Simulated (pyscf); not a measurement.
Elementary routes open to H₂C=SiH–Cl + hydrogen (H₂) in the gas phase (singlet surface):
A. H₃C–SiH₂–Cl (H–H broken; C–H, H–Si formed)
B. H₂C=SiH₂ + hydrogen chloride (HCl) (Cl–Si, H–H broken; H–Si, Cl–H formed)

PySCF, gas phase, ωB97X-D3(BJ)/def2-SVP geometries.

### Question
Rank the routes by free-energy barrier at 1200 K, lowest first, for ωB97M-D3(BJ)/def2-TZVP energies (ideal gas, 1 atm, RRHO with modes under 100 cm⁻¹ raised to 100, one conformer, R ln 2 for chiral ones without a mode under 150 cm⁻¹).

### Answer
A (270.3 kJ/mol), B (332.5 kJ/mol)

Route A is the fastest of these, ahead of the next by 62.3 kJ/mol. The most stable products are those of A (ΔG = -89.1 kJ/mol), so kinetics and thermodynamics agree. At 298 K A is still the fastest. B: On the product side the descent ends in a complex, 19.7 kJ/mol under the separated species and 133.5 kJ/mol under the saddle at ωB97X-D3(BJ)/def2-TZVP. Only these routes are compared; each barrier is that of the saddle found, and lower ones may exist.
